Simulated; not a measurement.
Job for the program: U-wB97X-V/cc-pV(T+d)Z on AlH3 (SMILES [AlH3]), a point of a bond scan (R = 1.264 Å). Files ending in .json are basis or fitting sets from the Basis Set Exchange.

Input:
```yaml
crystal:
  periodic: [false, false, false]
  atoms:
    - {symbol: Al, position_ang: [0.00000000, 0.00000000, -0.00000000]}
    - {symbol: H, position_ang: [1.25867882, -0.11692072, -0.00126100]}
    - {symbol: H, position_ang: [-0.91324451, -1.28948502, 0.00099481]}
    - {symbol: H, position_ang: [-0.66010401, 1.43563592, 0.00058143]}
basis:
  gaussian:
    orbitals: cc-pV_T+d_Z.json
hamiltonian:
  xc: {name: wB97X-V}
magnetization: {spin_polarized: true, initial_magnetization: 0}
```

Output:

```
WARN dft: RAYON_NUM_THREADS=2 ignored (pool sized by the plan → 2); use --threads N
Functional definition: wB97X-V
integrals: 0.02 GiB planned
475 factors; their error is unknown
integrals: 0.05 GiB planned
126 factors; integrals over basis functions are off by at most 1.8e-5 eV
mean field: 0.30 GiB planned
mean field evaluation 1: about -6642.7055 eV, gradient 6.1e0 eV
mean field evaluation 2: about -6642.9331 eV, gradient 1.1e0 eV
mean field evaluation 4: about -6642.9442 eV, gradient 6.7e-2 eV
mean field evaluation 8: about -6642.9727 eV, gradient 1.4e-3 eV
mean field -6642.97270261 eV, -244.1247440523 hartree, gradient 4.4e-5 eV, S^2 0.000000; 0 other end points of the search recorded, 0 dependent functions left out
reference -6642.97270063 eV, -244.1247439796 hartree; 8, 8 occupied and 73, 73 virtual orbitals, 475 factors
Total energy: -6642.97270063 eV, -244.1247439796 hartree
```

The run converged.

Cost: very roughly 2.3 core-seconds.
